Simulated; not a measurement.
A calculation on 1T (CdI2-type) ZrTe2 returned lattice constant a 4.004 Å, lattice parameter c 6.803 Å, formation enthalpy -1.068 eV/atom.

### Question
Which level of theory produced these numbers?
(A) PBEsol-D3(BJ)
(B) HSE06
(C) r²SCAN-D4
(D) rVV10

### Answer
C, r²SCAN-D4

The others give: rVV10 4.016 Å, 6.737 Å, -0.841 eV/atom; HSE06 3.986 Å, 7.064 Å, -1.071 eV/atom; PBEsol-D3(BJ) 3.777 Å, 6.402 Å, -0.889 eV/atom.

Unless a cell is named, each level is at its own relaxed cell (HSE06 32.41, PBEsol-D3(BJ) 26.35, r²SCAN-D4 31.48, rVV10 31.35 Å³/atom).

Caveats: the cell comes from a level without a dispersion term, which matters for the spacing of layers, chains or molecules (HSE06); the relaxation could not lower the start's symmetry, so the cell can be a saddle point above a distorted one (rVV10, HSE06, PBEsol-D3(BJ), r²SCAN-D4). The program's density-functional and Hartree–Fock values are scalar-relativistic unless marked +SOC, with PAW data made under PBE.
